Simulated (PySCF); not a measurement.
## Simulated absorption spectrum

Species: chloroketene, C2HClO.
Cartesian coordinates in Å at the GFN2-xTB level; atoms count from 1:
```xyz
5
C2HClO angstrom
O      1.9798   -0.3265   -0.0036
C      0.8483   -0.0711   -0.0033
C     -0.4144    0.2218   -0.0013
Cl    -1.6129   -1.0480   -0.0110
H     -0.7922    1.2266    0.0021
```

Method used: TDDFT PBE0/def2-SVPD, vertical, gas phase, core orbitals frozen in the response in PySCF 2.14.0, density-fitted response routines.

Broadening: Gaussians 0.25 eV wide at half height, area fixed by f = 4.319×10⁻⁹ ∫ε dν̃. The width is an assumption, not a result. The curve ends short of the highest state used, and states not computed would add to its high-energy end.

E (eV), ε (L mol⁻¹ cm⁻¹) and a bar:
```
     2.47          0 
     2.69          1 
     2.90          2 
     3.12          0 
     3.34          0 
     3.55          0 
     3.77          0 
     3.98          0 
     4.20          0 
     4.41          0 
     4.63          0 
     4.85          0 
     5.06          0 
     5.28          0 
     5.49         55 
     5.71        371 #
     5.92        109 
     6.14        239 #
     6.36         28 
     6.57         64 
     6.79          4 
     7.00         19 
     7.22       1741 #####
     7.43       9929 ##############################
```

Problem. Where are the band maxima, and which computed states make them?

Solution. 218 nm (5.70 eV), ε about 370, made up of S2 (100%); 203 nm (6.09 eV), ε about 260, made up of S3 (100%); 190 nm (6.54 eV), ε about 67, made up of S4 (100%); 167 nm (7.42 eV), ε about 10000, made up of S6 (100%) (ε in L mol⁻¹ cm⁻¹; maxima over ε = 5, shares over 10%). The states used: S1 2.85 eV (f 0.0000); S2 5.70 eV (f 0.0035); S3 6.10 eV (f 0.0024); S4 6.54 eV (f 0.0006); S5 7.11 eV (f 0.0002); S6 7.42 eV (f 0.093); S7 7.66 eV (f 0.0001); S8 8.03 eV (f 0.015).

Problem. Does any computed singlet lie in the visible range?

Solution. S1 lies in the visible range (380 to 750 nm), at 435 nm, dark in the vertical dipole picture (f under 0.0005); light of that wavelength is violet to blue, and its complementary colour is yellow-green to yellow; a Tamm–Dancoff triplet lies at 521 nm, without intensity as long as spin–orbit coupling is left out.

Problem. Coming from long wavelengths, where does ε first pass 100 L mol⁻¹ cm⁻¹?

Solution. At about 224 nm (5.53 eV), 2.68 eV above S1.

Problem. On this curve, what absorbance would a 10⁻⁵ mol/L sample give at 222 nm over a 1 cm path?

Solution. 222 nm is 5.585 eV, where ε is about 210 L mol⁻¹ cm⁻¹, so A = ε c l ≈ 0.0021 (Beer–Lambert, with the gas-phase spectrum and the assumed width).

Time and hardware: the TDDFT PBE0/def2-SVPD run behind this (5 atoms in its input) took 2.3 s of wall time on one thread (processor not recorded).
